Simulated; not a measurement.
System: NO2, charge 0, multiplicity 2. It need not be the lowest isomer of its formula. 
Geometry from a B3LYP-D3(BJ)/def2-TZVP optimisation:
```xyz
3

N     -0.0002     0.0281    -0.3196
O      1.0977    -0.0235     0.1382
O     -1.0975    -0.0011     0.1415
```
Charge 0, spin multiplicity 2.

Property: vertical electron affinity (to the singlet state of charge -1; a negative value means that the extra electron is unbound and the number depends on the basis; each state is the SCF solution reached for its spin; for the singlet T1 is 0.026), in eV. Valence correlation only, unless marked. UHF or UKS for open shells. Spin-orbit coupling is left out. No relativistic terms. Anions need diffuse functions: aug- sets have them; def2-D sets add few. CBS(X,Y): correlation extrapolated as X^-3; Hartree-Fock from the larger set. [CCSD(T)-MP2]/basis is that difference in the basis named.

RI-MP2/CBS(aug-cc-pVTZ,aug-cc-pVQZ)+[CCSD(T)-MP2]/aug-cc-pVTZ gives 1.42 eV.

Another calculation gave 1.31 eV. Which level was it?
A) PBE/def2-TZVPD
B) CAM-B3LYP/def2-TZVPD
C) PBE0/def2-TZVPD
D) wB97X-V/def2-TZVPD

D, wB97X-V/def2-TZVPD. The others give 1.07 (PBE), 1.45 (CAM-B3LYP), 1.19 (PBE0) eV.
